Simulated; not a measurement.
## SiGeHO⁺, triplet in cc-pVDZ: errors against UCCSDT(Q)

Geometry: that of the SiGeHO, doublet, kept fixed. The singlet lies 2.1 eV lower here.

```xyz
4

O     0.0000   -1.0680   -0.9129
Ge    0.0000    0.1033    0.7837
Si    0.0000    0.3821   -1.5683
H     0.0000   -1.1412    1.7137
```

Basis cc-pVDZ. Correlated methods freeze the noble-gas cores and the filled d shells of p-block atoms, which leaves 14 electrons in 44 orbitals. Prefix R: restricted or restricted open-shell reference; prefix U: unrestricted. Active spaces: frontier = (10e, 10o) about the gap. No spin–orbit coupling is included, and no scalar relativity.

Full CI isn't at hand for all of this; UCCSDT(Q) serves as the reference, and is uncertain by about the last step of the cluster series. The frozen core follows each run's orbitals, which can shift R against U totals by a few meV for light atoms and by up to 0.1 eV past Ca.

The UHF ⟨S²⟩ is 2.072, the T1 diagnostic (RCCSD) is 0.0330 and the largest doubles amplitude (RCCSD) is 0.050. The T1 diagnostic (UCCSD) is 0.0355.

| level | E − E(RHF) (eV) |
| --- | --- |
| UHF | -0.2201 |
| UMP2 | -8.8170 |
| UCCSD | -9.5566 |
| UCCSD(T) | -9.9403 |

Problem. Estimate how far UCCSDT(Q) in cc-pVDZ lies from UCCSD(T). The table doesn't fix it; the size of (T) and the diagnostics are the guide.

Solution. UCCSDT(Q) in cc-pVDZ lies 9.7 kJ/mol below UCCSD(T), which is 26 % of the (T) step (-37.0 kJ/mol). T1 is raised, and the rest is a large part of (T). The miss exceeds 1 kcal/mol.

The other levels:

| level | E − E(UCCSDT(Q)) (kJ/mol) | share of correlation (%) | wall time |
| --- | --- | --- | --- |
| UCCSDT | 5.0 | 99.48 | – |

The correlation energy at UCCSDT(Q), counted from RHF, is -10.041 eV. That run took 5.5 min on 1 thread of AMD EPYC, shared host.

Run but not shown, since their state or frozen core can't be matched to the reference's or they repeat it: RHF, RMP2, RCCSD, RCCSD(T), BCCD(T), RCCSDT, RCCSDT(Q), CASSCF (frontier space), NEVPT2 (frontier space).

Times hold each run's SCF and search for its determinant on a shared host, so for small cases they say little of a method's own cost; they ran on 1 thread of AMD EPYC.
